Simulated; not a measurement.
**Bulk modulus B0 of rock-salt YN at several levels of theory**

No measured value is used here.

```tsv
level (code)	value (GPa)	cell (Å³/atom)
LDA	182	14.00
PBE	159	14.76
PBE-D3(BJ)	___	14.43
PBEsol-D3(BJ)	180	14.00
rVV10	159	14.97
r²SCAN-D4	172	14.56
r²SCAN+rVV10	173	14.57
B3LYP (VWN-RPA form)	___	14.92
LC-ωPBE	181	14.50
r²SCAN0	___	14.54
r²SCANh	173	14.62
Hartree–Fock	171	15.27
```

**Question.** Complete the blanks.

**Answer.** 
- PBE-D3(BJ), value (GPa): 167
- B3LYP (VWN-RPA form), value (GPa): 164
- r²SCAN0, value (GPa): 178

Each level is taken at its own relaxed cell. Cutoffs and k meshes differ between the levels. The program's density-functional and Hartree–Fock values are scalar-relativistic unless marked +SOC, with PAW data made under PBE.
